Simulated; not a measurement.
Insertion of a divalent centre (a silylene, a carbene or their kin)

Start structure (C₂H₄Cl₂, closed shell), relaxed at PBE0-D4/def2-TZVP:

C1  (-0.294, -2.235, -0.085)
Cl2  (1.348, -2.404, 0.350)
Cl3  (-0.422, -2.083, -1.781)
H4  (-0.699, 0.487, 0.660)
C5  (-0.126, 1.344, 0.303)
H6  (0.655, 1.006, -0.378)
H7  (0.330, 1.854, 1.151)
H8  (-0.791, 2.031, -0.220)
(Å)

The step: CCl₂ + CH₄ → C₂H₄Cl₂ (CC(Cl)Cl); bonds formed: C1–H4, C1–C5; bonds broken: H4–C5. Computed with an electronic-structure code (basis: def2-TZVPP and def2-QZVPP); correlated methods freeze the cores. Extrapolation: Hartree–Fock as exp(−7.88 √X), correlation as X^−2.97. Energies below are by CCSD(T) at an estimated basis limit (MP2 extrapolated from triple and quadruple zeta, plus CCSD(T) − MP2 in triple zeta).

(1) What are the electronic barrier and the energy of the step, from the start structure to the end structure? (An estimate is asked for; the value comes from the calculation.)

The T1 diagnostic stays at or below 0.018. The restricted Hartree–Fock reference is unstable towards an unrestricted one at one or more of these structures. The start structure is not quite a true minimum (one mode of 36i cm⁻¹).

Results:

(1) By the calculation: Barrier 19.92 kcal/mol; step energy -72.22 kcal/mol (downhill); reverse barrier, their difference, 92.14 kcal/mol. Barrier and step energy count from the start structure, the reverse barrier from the end structure.

The saddle point: One imaginary mode of 1030i cm⁻¹.
```json
{"pair": "C1–H4", "start (Å)": "2.85", "saddle (Å)": "1.20", "end (Å)": "1.09"}
{"pair": "C1–C5", "start (Å)": "3.60", "saddle (Å)": "2.20", "end (Å)": "1.50"}
{"pair": "H4–C5", "start (Å)": "1.09", "saddle (Å)": "1.36", "end (Å)": "2.17"}
```

Zero-point energy (harmonic, PBE0-D4): ZPE is 31.18 kcal/mol at the start and 30.90 kcal/mol at the saddle, so the barrier goes from 19.92 to 19.64 kcal/mol.

For scale, one of the runs: CCSD(T)/def2-TZVPP, 202 basis functions, launched by `dft run in.yaml --threads 4 --pin off --events-out ev --progress --plain --max-ram 9574MiB`. Hardware: 4 CPU threads of an AMD EPYC 9B45, shared host. Wall time 14 s; peak host memory 2.5 GiB.
